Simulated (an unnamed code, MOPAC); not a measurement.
Noncovalent pair: CH4O (SMILES CO) (first 6 atoms) with CH4O (SMILES CO); geometry from B3LYP-D3(BJ)/def2-TZVP, rigid monomers moved along the line of their centres of mass till O2···H12 is 1.71 Å.
(charge 0, multiplicity 1):
```xyz
12

C      0.6797     0.1544    -0.0606
O     -0.5137     0.2117     0.7240
H      1.0178    -0.8747    -0.2069
H      1.4433     0.6947     0.4946
H      0.5400     0.6363    -1.0319
H     -1.2129    -0.2705     0.2708
C      0.4684     0.2060     3.9737
O      0.3673    -0.8299     3.0158
H      1.0670     1.0515     3.6120
H      0.9623    -0.2071     4.8536
H     -0.5135     0.5867     4.2799
H     -0.0580    -0.4718     2.2201
```

Counterpoise-corrected where a basis set is named; no monomer relaxation.

Cores are frozen in the correlated methods. The state that AM1 reach isn't checked.

Programs: unnamed code (Gaussian orbitals); MOPAC for AM1 (differences of heats of formation). Values without a source in brackets are computed.

Q: Give the interaction energy at the level CCSD(T)/aug-cc-pVDZ.

A: -3.9 kcal/mol

Q: Predict the interaction energy from AM1.

A: 2.3 kcal/mol

Q: Give the interaction energy at the level r2SCAN/def2-TZVPPD.

A: -5.1 kcal/mol

The unnamed code is a first-principles code.
